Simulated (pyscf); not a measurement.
`[CuH]` + `[SiH3][SH]` → `[SH][Cu]` + `[SiH4]`, a four-centre exchange (singlet surface; Cu–H, S–Si broken, Cu–S, H–Si formed). Optimised with ωB97X-D3(BJ)/def2-SVP in PySCF. Energies in kcal/mol from the separated reactants.

Small-basis levels: PySCF, no dispersion term, spherical d functions. Cost: rough CPU time at the saddle relative to B3LYP/6-31G*+LANL2DZ, from one job on a shared machine.

| level | barrier | reaction energy | cost |
|---|---|---|---|
| HF/STO-3G | 33.5 | -21.5 | 0.1 |
| HF/6-31G*+LANL2DZ | 31.3 | -18.6 | 0.07 |
| MP2/6-31G*+LANL2DZ | 5.7 | -16.4 | 0.08 |
| BP86/6-31G*+LANL2DZ | -5.1 | -11.5 | 1 |
| B3LYP/LANL2DZ | -1.8 | -23.8 | 0.7 |
| B3LYP/6-31G*+LANL2DZ | 4.1 | -12.6 | 1 |
| PBE/def2-SVP | (withheld) | -11.1 | 2 |
| B3LYP/def2-SVP | -8.9 | -12.6 | 1 |
| ωB97M-D3(BJ)/def2-TZVP | (withheld) | -9.8 | – |

### Question
Some entries are withheld; supply them.

### Answer

- PBE/def2-SVP, barrier: -21.1
- ωB97M-D3(BJ)/def2-TZVP, barrier: -5.5

The HF/STO-3G barrier lies 39.0 kcal/mol above that of the last row. ωB97M-D3(BJ)/def2-TZVP has limits of its own. On the reactant side the descent ends in an adduct with a Cu–S contact, 28.7 kcal/mol under the separated species and 16.4 kcal/mol under the saddle at ωB97X-D3(BJ)/def2-TZVP. On the product side the descent ends in an adduct with a Cu–Si, Cu–H contact, 23.2 kcal/mol under the separated species and 22.0 kcal/mol under the saddle at ωB97X-D3(BJ)/def2-TZVP. At ωB97M-D3(BJ) the saddle lies under the separated reactants, which points to a path from their complex (located at ωB97X-D3(BJ) alone). What is counted as formed (Cu–S) is already present as a longer contact in the reactant adduct; forming that adduct is a step of its own. What is counted as broken (Cu–H) persists as a longer contact in the product adduct; parting that adduct is a step of its own. At ωB97X-D3(BJ)/def2-TZVP the barrier from the zero used here is -12.3 kcal/mol. This is the saddle that the search found; another between the same sides may lie lower.
